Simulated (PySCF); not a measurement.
**NClO (nitrosyl chloride) at MP2/STO-6G**

What is the vertical ionisation energy of NClO (nitrosyl chloride) at MP2/STO-6G? Input form: a Python script.

The calculation is run with PySCF 2.14.0.

19 further runs of the same task are left out: 8 that didn't finish, 11 set aside as unsound or not needed.

### Step 1. The molecule

NClO: 3 atoms, total charge 0, spin state singlet. As SMILES, `O=NCl`. The shape is that of a GFN2-xTB optimisation.

Bond lengths: O1–N2 1.163 Å, N2–Cl3 1.793 Å. Angles: O1–N2–Cl3 115.6°.

### Step 2. A single-point energy at MP2/STO-6G

File input.py:

```python
# nitrosyl chloride
from pyscf import gto, scf, mp

mol = gto.M(
    atom='O 0.995450 -0.326040 0.512650; N 0.005860 -0.551390 -0.056070; Cl -1.001310 0.877440 -0.456580',
    max_memory=1860,
    verbose=3,
    basis='sto-6g',
)

calc0 = scf.RHF(mol)
calc0.conv_tol = 1e-10
calc0.kernel()
if not calc0.converged:
    calc0 = calc0.newton().run(calc0.mo_coeff, calc0.mo_occ)

pt = mp.MP2(calc0, frozen=7).run()
etot = pt.e_tot
print(f'total energy: {etot:.8f} hartree')
```

Command:

```console
$ OMP_NUM_THREADS=1 python input.py
```

Log:

```text
converged SCF energy = -586.706215593761
E(RMP2) = -586.850905634704  E_corr = -0.144690040943273
E(SCS-RMP2) = -586.852303040689  E_corr = -0.14608744692764
total energy: -586.85090563 hartree
```

Wall time 0.99 s (1 thread of AMD EPYC 7R43 (Zen 3), shared host); peak memory 0.11 GiB.

### Step 3. The doublet cation, same level

File job.py:

```python
from pyscf import gto, scf, mp

molecule = gto.M(
    atom='''
O    0.995450  -0.326040   0.512650
N    0.005860  -0.551390  -0.056070
Cl  -1.001310   0.877440  -0.456580
''',
    verbose=4,
    max_memory=1860,
    basis='sto-6g',
    spin=1,
    charge=1,
)

hf = scf.UHF(molecule)
hf.conv_tol = 1e-10
hf.kernel()
if not hf.converged:
    hf = hf.newton().run(hf.mo_coeff, hf.mo_occ)

pt = mp.MP2(hf, frozen=7).run()
energy = pt.e_tot
print('E(%s) = %.9f' % ('MP2', energy))
```

Command:

```console
$ OMP_NUM_THREADS=1 python job.py
```

Log:

```text
PySCF version 2.14.0

[INPUT] num. atoms = 3
[INPUT] num. electrons = 31
[INPUT] charge = 1
[INPUT] spin (= nelec alpha-beta = 2S) = 1
[INPUT] symmetry False subgroup None
[INPUT] Mole.unit = angstrom
[INPUT] Symbol           X                Y                Z      unit          X                Y                Z       unit  Magmom
[INPUT]  1 O      0.995450000000  -0.326040000000   0.512650000000 AA    1.881127870698  -0.616126305653   0.968768097758 Bohr   0.0
[INPUT]  2 N      0.005860000000  -0.551390000000  -0.056070000000 AA    0.011073795090  -1.041976087824  -0.105956943804 Bohr   0.0
[INPUT]  3 Cl    -1.001310000000   0.877440000000  -0.456580000000 AA   -1.892201665788   1.658121290738  -0.862811153954 Bohr   0.0

nuclear repulsion = 89.0885641129567
number of shells = 11
number of NR pGTOs = 114
number of NR cGTOs = 19
basis = sto-6g
ecp = {}

[... 113 lines left out ...]
converged SCF energy = -586.363951416986  <S^2> = 0.89543881  2S+1 = 2.1405035
[... 1 line left out ...]
******** <class 'pyscf.mp.ump2.UMP2'> ********
nocc = (np.int64(9), np.int64(8)), nmo = (12, 12)
frozen orbitals 7
E(UMP2) = -586.524588218466  E_corr = -0.160636801479766
E(SCS-UMP2) = -586.520344779132  E_corr = -0.156393362145928
E_corr(same-spin) = -0.0419663072651431
E_corr(oppo-spin) = -0.118670494214623
E(MP2) = -586.524588218
```

It took 1.1 s on 1 thread of AMD EPYC 7R43 (Zen 3), shared host; peak memory 0.11 GiB.

### Step 4. Summary of results

At MP2/STO-6G, 7 core orbitals frozen:

| quantity | value |
| --- | --- |
| singlet NClO: total energy | -586.85091 Eh |
| singlet NClO: dipole moment (Hartree–Fock density) | 1.29 D |
| singlet NClO: HOMO energy (Hartree–Fock orbitals) | -9.99 eV |
| singlet NClO: LUMO energy (Hartree–Fock orbitals) | 4.10 eV |
| singlet NClO: HOMO–LUMO gap (Hartree–Fock orbitals) | 14.09 eV |
| singlet NClO: correlation energy (7 core orbitals frozen) | -144.7 mEh |
| doublet cation: total energy | -586.52459 Eh |
| doublet cation: HOMO energy (Hartree–Fock orbitals) (highest over α and β) | -20.83 eV |
| doublet cation: LUMO energy (Hartree–Fock orbitals) (lowest over α and β) | -8.68 eV |
| doublet cation: correlation energy (7 core orbitals frozen) | -160.6 mEh |
| doublet cation: ⟨S²⟩ of the reference determinant | 0.895 |
| vertical ionisation energy (to the doublet cation) | 8.880 eV |

In words: The vertical ionisation energy comes to 8.88 eV (205 kcal/mol). In a minimal basis such a difference can be off by several eV, whatever the method. Mulliken charges (singlet NClO) of the mean-field density run from -0.12 on Cl3 to +0.14 on N2; they depend strongly on the basis. ⟨S²⟩ (doublet cation) is 0.90 where a pure doublet has 0.75: the reference is spin-contaminated. Mulliken charges (doublet cation) of the mean-field density run from +0.28 on O1 to +0.40 on Cl3; they depend strongly on the basis.
